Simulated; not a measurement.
Relaxation of S4 (start arrangement: zigzag chain; pre-relaxed with B3LYP (VWN5)-D3(BJ)/def2-TZVP). Method: frozen-core MP2/def2-TZVP, restricted.

Input:
```yaml
crystal:
  periodic: [false, false, false]
  atoms:
    - { symbol: S, position_ang: [-0.500606, 0.0, -2.440229] }
    - { symbol: S, position_ang: [0.591141, 0.0, -0.848972] }
    - { symbol: S, position_ang: [-0.591141, 0.0, 0.848972] }
    - { symbol: S, position_ang: [0.500606, 0.0, 2.440229] }
basis:
  gaussian: { orbitals: def2-TZVP }
correlation:
  method: mp2
scf:
  omitted_lower_state_checks: [cluster_reference, increment]
magnetization:
  spin_polarized: false
relax:
  f_tol: 0.004
  max_steps: 150
  escape_saddle: false
```

Output:

```
[...]
integrals: 0.15 GiB planned
977 factors; integrals over basis functions are off by at most 2.2e-4 eV
mean field: 0.63 GiB planned
mean field evaluation 4192: about -43267.9106 eV, gradient 5.9e-4 eV
mean field -43267.91061915 eV, -1590.0663872105 hartree, gradient 2.0e-10 eV, S^2 0.000000; 1 other end points of the search recorded, 0 dependent functions left out; unrestricted orbitals would lower it
20 core orbitals not correlated
reference -43267.91061915 eV, -1590.0663872105 hartree; 12, 12 occupied and 116, 116 virtual orbitals, 977 factors
densities: 0.54 GiB planned
second order -20.49659463 eV of doubles, -0.00000000 eV of singles
the calculation of the forces begins
relax step 112: F+E_penalty+E_count = -43288.40721378 eV  Δ(F+E_penalty+E_count) = +3.912e-4 eV  max|allowed force component| = 1.299e1 eV/Å  Δτ_max = 0.0000 Å  (249 SCF iters, rejected (line search))
these checks for a lower state are left out or cut short: starts, cluster_reference, orbital_swaps, neighbouring_geometries, increment
integrals: 0.15 GiB planned
977 factors; integrals over basis functions are off by at most 2.2e-4 eV
mean field: 0.63 GiB planned
mean field evaluation 4224: about -43267.9106 eV, gradient 2.1e-6 eV
mean field evaluation 4256: about -43267.9106 eV, gradient 2.0e-10 eV
mean field -43267.91062545 eV, -1590.0663874421 hartree, gradient 2.0e-10 eV, S^2 0.000000; 1 other end points of the search recorded, 0 dependent functions left out; unrestricted orbitals would lower it
20 core orbitals not correlated
reference -43267.91062545 eV, -1590.0663874421 hartree; 12, 12 occupied and 116, 116 virtual orbitals, 977 factors
densities: 0.54 GiB planned
second order -20.49662573 eV of doubles, -0.00000000 eV of singles
the calculation of the forces begins
relax step 113: F+E_penalty+E_count = -43288.40725117 eV  Δ(F+E_penalty+E_count) = +3.538e-4 eV  max|allowed force component| = 1.299e1 eV/Å  Δτ_max = 0.0000 Å  (249 SCF iters, rejected (line search))
these checks for a lower state are left out or cut short: starts, cluster_reference, orbital_swaps, neighbouring_geometries, increment
integrals: 0.15 GiB planned
977 factors; integrals over basis functions are off by at most 2.2e-4 eV
mean field: 0.63 GiB planned
mean field evaluation 4288: about -43267.9106 eV, gradient 1.9e-5 eV
mean field -43267.91062860 eV, -1590.0663875579 hartree, gradient 2.2e-10 eV, S^2 0.000000; 1 other end points of the search recorded, 0 dependent functions left out; unrestricted orbitals would lower it
20 core orbitals not correlated
reference -43267.91062860 eV, -1590.0663875579 hartree; 12, 12 occupied and 116, 116 virtual orbitals, 977 factors
densities: 0.54 GiB planned
second order -20.49664127 eV of doubles, -0.00000000 eV of singles
the calculation of the forces begins
relax step 114: F+E_penalty+E_count = -43288.40726987 eV  Δ(F+E_penalty+E_count) = +3.351e-4 eV  max|allowed force component| = 1.299e1 eV/Å  Δτ_max = 0.0000 Å  (255 SCF iters, rejected (line search))
these checks for a lower state are left out or cut short: starts, cluster_reference, orbital_swaps, neighbouring_geometries, increment
integrals: 0.15 GiB planned
977 factors; integrals over basis functions are off by at most 2.2e-4 eV
mean field: 0.63 GiB planned
mean field evaluation 4320: about -43267.9106 eV, gradient 1.1e-2 eV
mean field -43267.91063018 eV, -1590.0663876158 hartree, gradient 1.8e-10 eV, S^2 0.000000; 1 other end points of the search recorded, 0 dependent functions left out; unrestricted orbitals would lower it
20 core orbitals not correlated
reference -43267.91063018 eV, -1590.0663876158 hartree; 12, 12 occupied and 116, 116 virtual orbitals, 977 factors
densities: 0.54 GiB planned
second order -20.49664905 eV of doubles, -0.00000000 eV of singles
the calculation of the forces begins
relax step 115: F+E_penalty+E_count = -43288.40727922 eV  Δ(F+E_penalty+E_count) = +3.257e-4 eV  max|allowed force component| = 1.299e1 eV/Å  Δτ_max = 0.0000 Å  (250 SCF iters, rejected (line search))
Unfinished report: …
this run last wrote the structure of step 93 to last_step.txt
Error: geometry relaxation stalled after 115 steps at max|allowed force component| = 2.35e-2 eV/Å: a line search along the steepest descent rejected every trial down to a displacement of 3.3e-7 Å, where the energy changed by +3.26e-4 eV against the -1.93e-8 eV the forces predict — the energy disagrees with the forces at that scale, which further steps cannot mend; in a Gaussian basis set `accuracy: high`, else tighten `scf.convergence` (under a hybrid functional on plane waves `scf.exx.energy_threshold` too), narrow the smearing (`scf.occupations.width`), refine the k-mesh (`kpoints`) and, where the input allows it, the basis (`basis.ecutwfc`)
```

Convergence was not reached. Cause: geometry relaxation stalled after 115 steps at max|allowed force component| = 2.35e-2 eV/Å: a line search along the steepest descent rejected every trial down to a displacement of 3.3e-7 Å, where the energy changed by +3.26e-4 eV against the -1.93e-8 eV the ….
